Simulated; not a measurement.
Program: an electronic-structure code.

The input (input.yaml):

```yaml
crystal:
  periodic: [false, false, false]
  atoms:
    - { symbol: B, position_ang: [0.0, 0.0, -1.0e-06] }
    - { symbol: H, position_ang: [0.0, 0.0, 1.199481] }
    - { symbol: H, position_ang: [1.038783, 0.0, -0.59974] }
    - { symbol: H, position_ang: [-1.038783, 0.0, -0.59974] }
magnetization:
  spin_polarized: true
  initial_magnetization: 1
basis:
  gaussian: { orbitals: def2-TZVP }
hamiltonian:
  xc: pbe
md:
  timestep: 0.5
  n_steps: 25
  ensemble: nvt_langevin
  temperature: 400.0
  initial_velocities: maxwell_boltzmann
  seed: 396647
  friction: 0.02
```

Command:

```bash
$ dft run input.yaml --threads 1 --pin off --max-ram 2048MiB --backend cpu --events-out ev --progress --plain --runs-dir out
```

Does this input run?

The input was rejected before any iteration.

```
Error: a molecule whose nuclei and cores have a total charge of 8 cannot have a net charge of 0 together with 1 unpaired electrons
```

Time and hardware: the PBE/def2-TZVP dynamics run behind this (4 atoms in its input) lasted 0.02 s of wall time on one thread of AMD EPYC 9R45 (Zen 5), with a peak memory of 0.051 GiB. The host was shared, so the time is rough. The program was a development build.
